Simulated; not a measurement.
1T (CdI2-type) PdTe2 was calculated with r²SCAN+rVV10 (PAW).

Settings: plane-wave cutoff 560 eV, 18×18×12 k mesh (along the axes of the cell as run), Fermi–Dirac smearing 0.05 eV, scalar-relativistic PAW data made under PBE.

Energies at three volumes about the minimum:

```
V (Å³/atom)  E − E_lowest (meV/atom)
-----------  -----------------------
23.977                          1.97
24.466                          0.00
24.955                          1.72
```

Q: Fit a parabola by hand: where is the minimum, and what is the bulk modulus?

A: Slopes: (0.00 − 1.97)/(24.466 − 23.977) = -4.029 and (1.72 − 0.00)/(24.955 − 24.466) = 3.517 meV/Å³. Curvature E″ = 2 × (3.517 − (-4.029))/(24.955 − 23.977) = 15.431 meV/Å⁶. From the middle of the first interval, the slope vanishes at V0 = 24.2215 − (-4.029)/15.431 = 24.483 Å³/atom. B = V0 E″ = 24.483 × 15.431 meV/Å³ × 0.1602 GPa per meV/Å³ = 60.5 GPa. The full Birch–Murnaghan fit to all volumes gives V0 = 24.468 Å³/atom and B0 = 59.5 GPa.

Shape and atoms are relaxed at each volume.

Note: the bulk modulus comes from volumes at which shape and atoms were relaxed.
